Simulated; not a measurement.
Zinc-blende HgS (metastable phase), relaxed (plane waves) with several functionals, with and without dispersion terms (D3(BJ), D4, or the nonlocal correlation of rVV10). Each gives its own volume and its own bulk modulus:

```
level       V0 (Å³/atom)  bulk modulus (GPa)   ln V0   ln B0
----------  ------------  ------------------  ------  ------
LDA               24.539               67.37  3.2003  4.2102
PBEsol            25.357               60.31  3.2331  4.0995
PBE-D3(BJ)        25.858               56.45  3.2526  4.0334
PBE-D4            25.863               56.67  3.2528  4.0372
PBE               26.885               50.32  3.2916  3.9184
rVV10             27.167               51.82  3.3020  3.9478
```

Task: Fit a straight line to ln B0 against ln V0. What does it predict for PBEsol-D3(BJ), whose volume is 24.623 Å³/atom?

Result: With x = ln V0 and y = ln B0: means 3.25540 and 4.04108; Σ(Δx Δy) = -0.01938, Σ(Δx²) = 0.007030, so the slope is -2.76. At x = 3.2037 the line gives y = 4.04108 + (-2.76) × (3.2037 − 3.25540) = 4.1838, or 65.61 GPa. The run with PBEsol-D3(BJ) gives 65.88 GPa, +0.4 % from the line. The rows used scatter about it by up to 3.6 %, while the largest value lies 34 % above the smallest. For comparison, PBE's own equation of state has B′ = 4.9, the slope −d ln B/d ln V at a fixed functional; the two needn't agree, since functionals also differ at one volume.

The program's density-functional and Hartree–Fock values are scalar-relativistic unless marked +SOC, with PAW data made under PBE.

The program is a first-principles code.
